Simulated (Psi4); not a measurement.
**C2HClN+ (SMILES Cl[c+]1cn1): levels of theory compared**

Aim: a comparison of 6 runs (HF/STO-3G, HF/3-21G, r2SCAN/6-31+G*, BLYP/6-311+G**, MP2/6-311G*, ACPF/def2-SVPD) of C2HClN+. 

The results are computed with Psi4 1.11.

2 further runs of the same task are left out: 2 set aside as unsound or not needed.

### Step 1. Starting point

C2HClN+ has 5 atoms, charge +1, and is taken as a singlet. As SMILES, `Cl[c+]1cn1`. Geometry: relaxed at GFN2-xTB.

Bond lengths: Cl1–C2 1.585 Å, C2–C3 1.391 Å, C2–N4 1.370 Å, C3–N4 1.312 Å, C3–H5 1.077 Å. Angles: Cl1–C2–C3 156.1°, Cl1–C2–N4 147.1°, C3–C2–N4 56.8°, C2–C3–N4 60.8°, C2–N4–C3 62.4°, C2–C3–H5 154.8°, N4–C3–H5 144.4°.

### Step 2. Energy and forces at HF/STO-3G (run 1)

The input, c2hcln.json:

```json
{
 "schema_name": "qcschema_input",
 "schema_version": 1,
 "molecule": {
  "schema_name": "qcschema_molecule",
  "schema_version": 2,
  "symbols": ["Cl", "C", "C", "N", "H"],
  "geometry": [-3.64482816, -1.75489417, -0.56289272, -1.10545199, -0.19129698, -0.27565435, 1.41230572, 0.20649037, 0.36345103, 0.10102476, 2.07435237, -0.60775482, 3.23693078, -0.3346516, 1.08285086],
  "molecular_charge": 1,
  "molecular_multiplicity": 1,
  "fix_symmetry": "c1"
 },
 "driver": "gradient",
 "model": {
  "method": "hf",
  "basis": "STO-3G"
 },
 "keywords": {
  "puream": true,
  "e_convergence": 1e-09,
  "d_convergence": 1e-08,
  "scf_type": "pk",
  "scf_properties": ["LOWDIN_CHARGES", "QUADRUPOLE", "MULLIKEN_CHARGES"]
 }
}
```

Started as:

```console
$ psi4 --qcschema c2hcln.json -n 1 --memory 1600MB
```

stdout:

```text
[...]
  Running in c1 symmetry.
[...]
  Nuclear repulsion =  129.906941703654951
[...]
  Multiplicity = 1
[...]
  Nalpha       = 18
  Nbeta        = 18
[...]
    Number of basis functions: 25
[...]
   @RHF iter   1:  -583.14292043563046   -1.06922e+00   1.92057e-02 ADIIS/DIIS
[...]
   @RHF iter  12:  -583.30562976474835   -3.41061e-13   3.56866e-09 DIIS
[...]
    Orbital Energies [Eh]
    ---------------------
    Doubly Occupied:
       1A   -104.148984     2A    -15.841008     3A    -11.576288
       4A    -11.532862     5A    -10.808777     6A     -8.254006
       7A     -8.246669     8A     -8.245611     9A     -1.709076
      10A     -1.436247    11A     -1.126503    12A     -1.069837
      13A     -0.950798    14A     -0.881101    15A     -0.871439
      16A     -0.789049    17A     -0.720336    18A     -0.682034
[...]
  @RHF Final Energy:  -583.30562976474835
   => Energetics <=
    Nuclear Repulsion Energy =            129.9069417036549510
    One-Electron Energy =               -1048.6438909468583915
    Two-Electron Energy =                 335.4313194784550092
    Total Energy =                       -583.3056297647483461
[...]
 Multipole Moments:
 ------------------------------------------------------------------------------------
     Multipole            Electronic (a.u.)      Nuclear  (a.u.)        Total (a.u.)
 ------------------------------------------------------------------------------------
 L = 1.  Multiply by 2.5417464519 to convert [e a0] to [Debye]
 Dipole X            :         -1.7399015            3.3875947            1.6476932
 Dipole Y            :         -0.7136679            0.6853563           -0.0283116
 Dipole Z            :         -0.3070808            0.8143678            0.5072870
 Magnitude           :                                                    1.7242490
 L = 2.  Multiply by 1.3450342976 to convert [e a0^2] to [Debye ang]
 Quadrupole XX       :       -181.6930108          170.7072997          -10.9857112
 Quadrupole XY       :        -87.6048163           88.5829920            0.9781757
[...]
  Mulliken Charges: (a.u.)
   Center  Symbol    Alpha    Beta     Spin     Total
       1    CL     8.36206  8.36206  0.00000  0.27587
       2     C     2.88800  2.88800  0.00000  0.22399
       3     C     2.90186  2.90186  0.00000  0.19629
       4     N     3.47945  3.47945  0.00000  0.04111
       5     H     0.36863  0.36863  0.00000  0.26274
   Total alpha = 18.00000, Total beta = 18.00000, Total charge =  1.00000
  Lowdin Charges: (a.u.)
   Center  Symbol    Alpha    Beta     Spin     Total
       1    CL     8.35144  8.35144  0.00000  0.29711
[...]
  -Total Gradient:
     Atom            X                  Y                   Z
    ------   -----------------  -----------------  -----------------
       1        0.090338415596     0.053210992143     0.010956550706
       2       -0.101180552601    -0.028094646291    -0.021938575036
       3        0.002510105297     0.061747501825    -0.018291627801
       4        0.030016946097    -0.091748810651     0.037313891814
       5       -0.021684914386     0.004884962964    -0.008040239681
[...]
```

The result, in JSON:

```text
{
 "driver": "gradient",
 "model": {
  "method": "hf",
  "basis": "STO-3G"
 },
 "success": true,
 "return_result": [0.09033841559645761, 0.05321099214328645, 0.010956550706255348, -0.101180552600723, -0.02809464629078748, -0.021938575036467702, 0.002510105296757159, 0.0617475018247621, -0.01829162780128052, 0.03001694609703509, -0.09174881065061669, 0.03731389181373865, -0.02168491438558867, 0.004884962964156053, -0.008040239680588146],
 "properties": {
  "calcinfo_nbasis": 25,
  "calcinfo_nmo": 25,
  "calcinfo_nalpha": 18,
  "calcinfo_nbeta": 18,
  "calcinfo_natom": 5,
  "nuclear_repulsion_energy": 129.90694170365495,
  "return_energy": -583.3056297647483,
  "return_gradient": [0.09033841559645761, 0.05321099214328645, 0.010956550706255348, -0.101180552600723, -0.02809464629078748, -0.021938575036467702, 0.002510105296757159, 0.0617475018247621, -0.01829162780128052, 0.03001694609703509, -0.09174881065061669, 0.03731389181373865, -0.02168491438558867, 0.004884962964156053, -0.008040239680588146],
  "scf_one_electron_energy": -1048.6438909468584,
  "scf_two_electron_energy": 335.431319478455,
  "scf_dipole_moment": [1.6476932128974133, -0.028311550533127727, 0.507286997624335],
  "scf_total_energy": -583.3056297647483,
  "scf_total_gradient": [0.09033841559645761, 0.05321099214328645, 0.010956550706255348, -0.101180552600723, -0.02809464629078748, -0.021938575036467702, 0.002510105296757159, 0.0617475018247621, -0.01829162780128052, 0.03001694609703509, -0.09174881065061669, 0.03731389181373865, -0.02168491438558867, 0.004884962964156053, -0.008040239680588146],
  "scf_iterations": 12
 }
}
```

It took 1.1 s on 1 thread of Intel Xeon 6975P-C (Granite Rapids), shared host; peak memory 0.18 GiB.

### Step 3. Energy and forces at HF/3-21G (run 2)

The input, c2hcln.dat:

```
memory 1600 MB

molecule {
  1 1
  Cl    -1.928760    -0.928650    -0.297870
  C     -0.584980    -0.101230    -0.145870
  C      0.747360     0.109270     0.192330
  N      0.053460     1.097700    -0.321610
  H      1.712910    -0.177090     0.573020
  units angstrom
  symmetry c1
  no_reorient
  no_com
}

set {
  basis         3-21G
  reference     rhf
  puream        true
  e_convergence 1e-09
  d_convergence 1e-08
  scf_type      pk
}

energy_value, wavefunction = gradient('scf', return_wfn=True)
oeprop(wavefunction, 'DIPOLE', 'MULLIKEN_CHARGES', 'QUADRUPOLE')
```

Started as:

```console
$ psi4 c2hcln.dat c2hcln.out -n 1
```

c2hcln.out:

```text
[...]
  Running in c1 symmetry.
[...]
  Nuclear repulsion =  129.906941804125182
[...]
  Multiplicity = 1
[...]
  Nalpha       = 18
  Nbeta        = 18
[...]
    Number of basis functions: 42
[...]
   @RHF iter   1:  -586.75930575962070    3.73390e-01   9.18422e-03 ADIIS/DIIS
[...]
   @RHF iter  12:  -586.85499872946036   -6.70752e-12   8.70863e-09 DIIS
[...]
    Orbital Energies [Eh]
    ---------------------
    Doubly Occupied:
       1A   -104.416380     2A    -15.892483     3A    -11.649430
       4A    -11.599670     5A    -10.813580     6A     -8.277201
       7A     -8.271522     8A     -8.270808     9A     -1.733975
      10A     -1.483332    11A     -1.137148    12A     -1.090285
      13A     -0.977124    14A     -0.894047    15A     -0.886619
      16A     -0.805275    17A     -0.734078    18A     -0.700061
[...]
  @RHF Final Energy:  -586.85499872946036
   => Energetics <=
    Nuclear Repulsion Energy =            129.9069418041251822
    One-Electron Energy =               -1054.2578472418681486
    Two-Electron Energy =                 337.4959067082826323
    Total Energy =                       -586.8549987294603625
[...]
  -Total Gradient:
     Atom            X                  Y                   Z
    ------   -----------------  -----------------  -----------------
       1        0.059355071043     0.032911496379     0.007826982329
       2       -0.105101875392    -0.048072306490    -0.016973470012
       3        0.022788033070     0.025597804557    -0.001055601345
       4        0.016076742081    -0.005147496736     0.006455196539
       5        0.006882029232    -0.005289497716     0.003746892486
[...]
 Multipole Moments:
 ------------------------------------------------------------------------------------
     Multipole            Electronic (a.u.)      Nuclear  (a.u.)        Total (a.u.)
 ------------------------------------------------------------------------------------
 L = 1.  Multiply by 2.5417464519 to convert [e a0] to [Debye]
 Dipole X            :         56.1224754          -56.1768523           -0.0543769
 Dipole Y            :         14.8181648          -15.5562255           -0.7380606
 Dipole Z            :         12.4244773          -12.2138291            0.2106483
 Magnitude           :                                                    0.7694563
 L = 2.  Multiply by 1.3450342976 to convert [e a0^2] to [Debye ang]
 Quadrupole XX       :       -268.1324368          255.6900817          -12.4423551
 Quadrupole XY       :       -110.2345184          112.1391561            1.9046376
[...]
  Mulliken Charges: (a.u.)
   Center  Symbol    Alpha    Beta     Spin     Total
       1    CL     8.14369  8.14369  0.00000  0.71263
       2     C     3.05272  3.05272  0.00000 -0.10545
       3     C     2.92246  2.92246  0.00000  0.15508
       4     N     3.60310  3.60310  0.00000 -0.20620
       5     H     0.27803  0.27803  0.00000  0.44394
   Total alpha = 18.00000, Total beta = 18.00000, Total charge =  1.00000
    Psi4 run time: 0:00:00.52
```

Run time: 1.2 s. Hardware: 1 thread of Intel Xeon 6975P-C (Granite Rapids), shared host; peak memory 0.19 GiB.

Runs 3 to 5 aren't shown in full; the table further down has their settings and results.

### Step 4. The energy at ACPF/def2-SVPD (density fitting) (run 6)

The input, job.in:

```
memory 1600 mb

molecule system {
  1 1
  Cl    -1.928760    -0.928650    -0.297870
  C     -0.584980    -0.101230    -0.145870
  C      0.747360     0.109270     0.192330
  N      0.053460     1.097700    -0.321610
  H      1.712910    -0.177090     0.573020
  symmetry c1
}

set {
  scf_type    df
  freeze_core true
}

E, wfn = energy("acpf/def2-SVPD", return_wfn=True)
```

Started as:

```console
$ psi4 -n 1 job.in job.out
```

job.out:

```text
[...]
  Running in c1 symmetry.
[...]
  Nuclear repulsion =  129.906941804125182
[...]
  Multiplicity = 1
[...]
  Nalpha       = 18
  Nbeta        = 18
[...]
    Number of basis functions: 95
[...]
   @DF-RHF iter   1:  -589.56026710106289    2.30981e-01   3.56859e-03 ADIIS/DIIS
[...]
   @DF-RHF iter  12:  -589.63365877797094   -2.39879e-11   7.75600e-09 DIIS
[...]
    Orbital Energies [Eh]
    ---------------------
    Doubly Occupied:
       1A   -105.110301     2A    -15.932621     3A    -11.678521
       4A    -11.631432     5A    -10.868700     6A     -8.344236
       7A     -8.339790     8A     -8.338956     9A     -1.668197
      10A     -1.457660    11A     -1.112746    12A     -1.067442
      13A     -0.966579    14A     -0.882928    15A     -0.868065
      16A     -0.797139    17A     -0.731851    18A     -0.693003
[...]
  @DF-RHF Final Energy:  -589.63365877797094
   => Energetics <=
    Nuclear Repulsion Energy =            129.9069418041251822
    One-Electron Energy =               -1058.1008638652501759
    Two-Electron Energy =                 338.5602632831540291
    Total Energy =                       -589.6336587779710499
[...]
 Multipole Moments:
 ------------------------------------------------------------------------------------
     Multipole            Electronic (a.u.)      Nuclear  (a.u.)        Total (a.u.)
 ------------------------------------------------------------------------------------
 L = 1.  Multiply by 2.5417464519 to convert [e a0] to [Debye]
 Dipole X            :         -2.0093516            3.3875947            1.3782431
 Dipole Y            :         -0.9754700            0.6853563           -0.2901137
 Dipole Z            :         -0.3080660            0.8143678            0.5063018
 Magnitude           :                                                    1.4966835
[...]
      * SCS-MP2 total energy:                 -590.155501344913
[...]
      * MP2 total energy:                     -590.172236032667
[...]
```

Run time: 8.4 s. Hardware: 1 thread of Intel Xeon 6975P-C (Granite Rapids), shared host; peak memory 0.76 GiB.

### Step 5. The series

| run | level | integration grid | task | energy (Eh) | HOMO energy (eV) | LUMO energy (eV) | HOMO–LUMO gap (eV) | wall time |
| --- | --- | --- | --- | --- | --- | --- | --- | --- |
| 1 | HF/STO-3G | – | gradient | -583.305630 | -18.56 | -3.27 | 15.29 | 1.1 s |
| 2 | HF/3-21G | – | gradient | -586.854999 | -19.05 | -4.71 | 14.34 | 1.2 s |
| 3 | r2SCAN/6-31+G* (spherical functions) | 99 radial × 590 angular | gradient | -591.214058 | -14.21 | -9.88 | 4.33 | 17 s |
| 4 | BLYP/6-311+G** | 99 radial × 590 angular | gradient | -591.350834 | -13.80 | -9.95 | 3.85 | 12 s |
| 5 | MP2/6-311G* | – | energy | -590.443369 | -18.78 | -4.21 | 14.57 | 2.9 s |
| 6 | ACPF/def2-SVPD (density fitting) | – | energy | -590.203701 | -18.86 | -4.39 | 14.47 | 8.4 s |

### Step 6. What came out

| quantity | value |
| --- | --- |
| run 6: total energy | -590.20370 Eh |
| run 6: HOMO energy (Hartree–Fock orbitals) | -18.86 eV |
| run 6: LUMO energy (Hartree–Fock orbitals) | -4.39 eV |
| run 6: HOMO–LUMO gap (Hartree–Fock orbitals) | 14.47 eV |
| run 6: correlation energy (8 core orbitals frozen) | -570.0 mEh |

**Reading.** Over runs 1, 2, 3, 4 the HOMO–LUMO gap runs from 3.85 eV (BLYP/6-311+G**) to 15.29 eV (HF/STO-3G). The two ends differ in method and basis. Totals of different functionals can't be ranked against each other. In run 1 the basis is minimal, so the values are rough. All runs together took 42 s, the longest 17 s.
